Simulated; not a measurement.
Geometry optimisation, RKS PBE-D4/def2-SVP.

Input:

```yaml
crystal:
  periodic: [false, false, false]
  atoms:
    - { symbol: C, position_ang: [-0.0658, -0.9485, -0.6915] }
    - { symbol: C, position_ang: [0.4945, 0.1882, 0.101] }
    - { symbol: F, position_ang: [1.8113, 0.3261, 0.0584] }
    - { symbol: C, position_ang: [-0.1196, 1.0599, 0.8474] }
    - { symbol: F, position_ang: [-1.5327, 0.9977, 0.9331] }
    - { symbol: H, position_ang: [-1.2049, -0.9121, -0.6142] }
    - { symbol: H, position_ang: [0.3035, -1.8687, -0.37] }
    - { symbol: H, position_ang: [0.1758, -0.7561, -1.7668] }
    - { symbol: H, position_ang: [0.2264, 1.8672, 1.4855] }
basis:
  gaussian: { orbitals: def2-SVP }
hamiltonian:
  xc: pbe
  dispersion: d4
relax:
  f_tol: 0.015
  max_steps: 40
output:
  orbitals: {}
```

Run as:

```bash
$ dft run input.yaml --threads 1 --pin off --max-ram 2048MiB --backend cpu --events-out ev --progress --plain --runs-dir out
```

Where does it end, and by what steps?

It converged. After 6 steps the energy has fallen by 0.339 eV; C4 moved furthest, 0.08 Å.

| step | energy less start (eV) | largest force component (eV/Å) | accepted |
| --- | --- | --- | --- |
| 0 | 0.0000 | 4.393 | yes |
| 1 | -0.2639 | 2.272 | yes |
| 2 | -0.3323 | 0.193 | yes |
| 3 | -0.3374 | 0.123 | yes |
| 4 | -0.3388 | 0.044 | yes |
| 5 | -0.3391 | 0.035 | yes |
| 6 | -0.3391 | 0.008 | yes |

```xyz
9
Properties=species:S:1:pos:R:3
C -0.082 -0.910 -0.711
C 0.481 0.195 0.109
F 1.829 0.313 0.067
C -0.200 1.070 0.873
F -1.543 1.017 0.966
H -1.184 -0.928 -0.620
H 0.322 -1.890 -0.382
H 0.189 -0.784 -1.780
H 0.276 1.870 1.460
```

Whether the end is a true minimum wasn't checked by a vibrational analysis.

Time of the run: 32 s on 1 thread of Arm Neoverse N1, with other jobs on the host, peak memory 0.11 GiB.
